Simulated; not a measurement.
Input for the program: R-revPBE/def2-TZVPPD on CH6Si (SMILES C[SiH3]). Files ending in .json are basis or fitting sets from the Basis Set Exchange.

Input:
```yaml
crystal:
  periodic: [false, false, false]
  atoms:
    - {symbol: C, position_ang: [0.86254922, -0.20799046, 4.69388083]}
    - {symbol: Si, position_ang: [-0.80826403, 0.11003255, 3.90468832]}
    - {symbol: H, position_ang: [1.64090468, -0.28096149, 3.93310585]}
    - {symbol: H, position_ang: [0.85256855, -1.14032524, 5.26140621]}
    - {symbol: H, position_ang: [1.12912042, 0.60025416, 5.37734154]}
    - {symbol: H, position_ang: [-0.79315160, 1.37732419, 3.13397326]}
    - {symbol: H, position_ang: [-1.86567085, 0.20998596, 4.94063946]}
    - {symbol: H, position_ang: [-1.17018300, -0.99013059, 2.97790949]}
basis:
  gaussian:
    orbitals: def2-TZVPPD.json
hamiltonian:
  xc: {name: revPBE}
scf: {lower_state_search: off}
```

The head of its log:

```
Functional definition: revPBE
[...]
these checks for a lower state are left out or cut short: stability, starts, cluster_reference, orbital_swaps, neighbouring_geometries, increment
integrals: 0.07 GiB planned
833 factors; their error is unknown
mean field: 0.67 GiB planned
mean field evaluation 1: about -9003.4141 eV, gradient 5.8e1 eV
mean field evaluation 2: about -8992.2661 eV, gradient 7.9e1 eV
```

Q: What total energy does the run end on?

A: -331.1558 hartree.
